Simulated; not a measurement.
# Smallest direct gap on the k points sampled of 1T (CdI2-type) HfSe₂ at several levels of theory

No measured value is used here.

```
level (code)                              value (eV)  cell (Å³/atom)
----------------------------------------  ----------  --------------
LDA+SOC                                1.06           24.98
BLYP                                   1.52           45.67
RPBE                                   1.58           34.48
PBE-D4                                 1.43           24.79
r²SCAN-D4                              1.79           25.71
r²SCAN+rVV10                           1.77           25.22
dielectric-dependent PBE hybrid        1.92           24.98
r²SCAN0                                3.17           26.57
Hartree–Fock                           8.16           24.98
```

At these levels the smallest gap is indirect and lower: LDA+SOC 0.16, BLYP 0.88, RPBE 0.76, PBE-D4 0.34, r²SCAN-D4 0.85, r²SCAN+rVV10 0.79, dielectric-dependent PBE hybrid 0.89, r²SCAN0 2.17, Hartree–Fock 6.72 eV. Computed values are for a static lattice. Spin–orbit coupling is included only where a level's name says +SOC; with heavier elements it mostly lowers gaps and can invert bands.  BLYP, RPBE, r²SCAN0: the cell comes from a level without a dispersion term, which matters for the spacing of layers, chains or molecules. BLYP, RPBE, r²SCAN0: the relaxed cell lies over 5 % above the published volume, where the minimum can be shallow. Under BLYP the layers are almost unbound (c = 10.6 Å, against 6.16 Å in the published cell), so its gaps are those of widely separated layers and its equilibrium volume is only rough. Values are at the level's own equilibrium cell; LDA+SOC at a fixed cell, not relaxed at this level and not confirmed as the measured one; dielectric-dependent PBE hybrid at a fixed cell, not relaxed at this level and not confirmed as the measured one; Hartree–Fock at a fixed cell, not relaxed at this level and not confirmed as the measured one. Cutoffs and k meshes differ between the levels. The program's density-functional and Hartree–Fock values are scalar-relativistic unless marked +SOC, with PAW data made under PBE.

The program is a quantum-chemistry and plane-wave code.
